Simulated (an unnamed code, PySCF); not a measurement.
## CHCl3 (SMILES ClC(Cl)Cl): values from several kinds of calculation

**Molecular properties.** Dipole moment: 1.10 D (M06-2X/def2-TZVPD, PySCF) [1]. Dipole moment: 1.10 D (M06-2X/def2-TZVPD, PySCF) [2]. Dipole moment: 1.03 D (PBE/def2-TZVPD, PySCF) [1]. Dipole moment: 1.03 D (PBE/def2-TZVPD, PySCF) [2]. Highest occupied level: -10.33 eV (M06-2X/def2-TZVPD, PySCF) [1]. Highest occupied level: -10.32 eV (M06-2X/def2-TZVPD, PySCF) [2]. Highest occupied level: -7.54 eV (PBE/def2-TZVPD, PySCF) [1]. Highest occupied level: -7.53 eV (PBE/def2-TZVPD, PySCF) [2]. Mean static polarisability: 57.5 bohr³ (M06-2X/def2-TZVPD, PySCF) [1]. Mean static polarisability: 57.2 bohr³ (M06-2X/def2-TZVPD, PySCF) [2]. Mean static polarisability: 60.1 bohr³ (PBE/def2-TZVPD, PySCF) [2]. Mean static polarisability: 60.3 bohr³ (PBE/def2-TZVPD, PySCF) [1]. Orbital gap: 9.96 eV (M06-2X/def2-TZVPD, PySCF) [1]. Orbital gap: 10.00 eV (M06-2X/def2-TZVPD, PySCF) [2]. Orbital gap: 5.19 eV (PBE/def2-TZVPD, PySCF) [1]. Orbital gap: 5.23 eV (PBE/def2-TZVPD, PySCF) [2]. Atomisation energy: 346.4 kcal/mol (CCSD(T)/CBS(cc-pV(Q+d)Z,cc-pV(5+d)Z) + [CCSDT(Q) - CCSD(T)]/cc-pV(D+d)Z + core + X2C, the unnamed code) [3]. Atomisation energy De: 344.3 kcal/mol (CCSD(T)/CBS(cc-pV(T+d)Z,cc-pV(Q+d)Z), the unnamed code) [4]. Dipole moment: 1.01 D (measured (NIST CCCBDB, as tabulated in the package chemicals)) [5].

[1] gas phase, geometry PBE-D3(BJ)/def2-SVP. [2] gas phase, geometry TPSSh-D3(BJ)/def2-SVP. [3] electronic, to ground-state atoms. No spin-orbit coupling. [4] geometry B3LYP-D3(BJ)/def2-TZVP (unnamed code). Frozen core, no spin-orbit coupling. [5] gas phase.

Each value carries the errors of the level beside it; levels differ from row to row.
